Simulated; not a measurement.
Program: an electronic-structure code.

Input file:

```yaml
crystal:
  periodic: [false, false, false]
  atoms:
    - { symbol: "N", position_ang: [-0.397823, -0.006319, -0.662635] }
    - { symbol: B, position_ang: [0.373319, -0.161546, 0.490118] }
    - { symbol: Cl, position_ang: [0.534956, 1.201314, 1.63168] }
    - { symbol: H, position_ang: [-0.515282, -0.757971, -1.338273] }
    - { symbol: H, position_ang: [-0.886571, 0.855249, -0.901097] }
    - { symbol: H, position_ang: [0.933602, -1.194727, 0.734108] }
basis:
  gaussian: { orbitals: "6-31G*" }
hamiltonian:
  xc: pbe
  dispersion: d4
neb:
  order_check: false
  images: 7
  f_tol: 0.05
  max_iterations: 8
  initial_path: linear
  final_atoms:
    - { symbol: "N", position_ang: [-0.22636236, -0.32678489, -0.37686556] }
    - { symbol: B, position_ang: [1.28089312, 0.25863154, 0.43642129] }
    - { symbol: Cl, position_ang: [0.48857709, 1.52458808, 1.53457193] }
    - { symbol: H, position_ang: [0.02389675, -0.53285874, -1.35333809] }
    - { symbol: H, position_ang: [-1.09287918, 0.24724855, -0.35569522] }
    - { symbol: H, position_ang: [-0.43192442, -1.23482454, 0.06880665] }
  spring: -5.0
```

Run as:

```bash
$ dft run input.yaml --threads 1 --pin off --max-ram 2048MiB --backend cpu --events-out ev --progress --plain --runs-dir out
```

What does the program answer?

The program refused the input.

```
Error: invalid value for `neb.spring`: must be finite and > 0; got -5 eV/Å²
```

Cost: the PBE-D4/6-31G* path search behind this (6 atoms in its input) lasted 0.02 s of wall time on one thread of Arm Neoverse V1. The host was shared, and the program was a development build.
